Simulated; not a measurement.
The gradient vanishes at this geometry of BF3.

```xyz
4

B      0.0000     0.0000     0.0000
F     -1.1193    -0.6920     0.0017
F      0.0192     1.2191    -0.4951
F      1.1002    -0.5271     0.4935
```
Charge 0, spin multiplicity 1.

### Question
A frequency calculation with B3LYP (VWN5)/def2-TZVP, unrestricted as run follows. What does it show?

### Answer
Minimum. Harmonic wavenumbers (cm⁻¹): 472, 472, 687, 885, 1459, 1459. No other multiplicity that converged ends lower. At this point <S²> = 0.00.
